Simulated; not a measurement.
A run for the program: R-wB97M-V/def2-TZVPPD on C2H4 (SMILES C=C) with ghost functions, monomers drawn apart or pushed together. Files ending in .json are basis or fitting sets from the Basis Set Exchange.

Input:
```yaml
crystal:
  periodic: [false, false, false]
  atoms:
    - {symbol: C, position_ang: [0.47710781, 0.57553550, 4.74825598]}
    - {symbol: C, position_ang: [-0.38160841, -0.43070457, 4.85837932]}
    - {symbol: H, position_ang: [1.54086147, 0.40590376, 4.63364301]}
    - {symbol: H, position_ang: [0.15017582, 1.60802193, 4.77241187]}
    - {symbol: H, position_ang: [-1.44489650, -0.26093306, 4.97701638]}
    - {symbol: H, position_ang: [-0.05424210, -1.46311605, 4.83820441]}
basis:
  gaussian:
    orbitals: def2-TZVPPD.json
    ghost_atoms:
      - {symbol: Cl, position_ang: [-0.44736345, 0.01661880, 0.25716943]}
      - {symbol: H, position_ang: [-0.30982662, 0.03203966, 1.54328828]}
hamiltonian:
  xc: {name: wB97M-V}
scf: {lower_state_search: off}
```

Output:

```
WARN dft: RAYON_NUM_THREADS=1 ignored (pool sized by the plan → 1); use --threads N
Functional definition: wB97M-V
these checks for a lower state are left out or cut short: stability, starts, cluster_reference, orbital_swaps, neighbouring_geometries, increment
integrals: 0.13 GiB planned
959 factors; their error is unknown
integrals: 0.16 GiB planned
275 factors; integrals over basis functions are off by at most 5.3e-5 eV
mean field: 1.08 GiB planned
mean field evaluation 1: about -2135.3679 eV, gradient 3.4e1 eV
mean field evaluation 2: about -2136.7684 eV, gradient 2.3e1 eV
mean field evaluation 4: about -2137.9607 eV, gradient 1.1e-1 eV
mean field evaluation 8: about -2137.9519 eV, gradient 5.3e-2 eV
mean field evaluation 16: about -2137.9519 eV, gradient 7.5e-6 eV
mean field -2137.95194029 eV, -78.5682846497 hartree, gradient 1.1e-2 eV, S^2 0.000000; 0 other end points of the search recorded, 0 dependent functions left out
reference -2137.95199008 eV, -78.5682864796 hartree; 8, 8 occupied and 202, 202 virtual orbitals, 959 factors
Total energy: -2137.95199008 eV, -78.5682864796 hartree
Checks for a lower state left out: stability, starts, cluster_reference, orbital_swaps, neighbouring_geometries, increment
```

Self-consistency was reached.

Cost: around 6 core-seconds (rough).
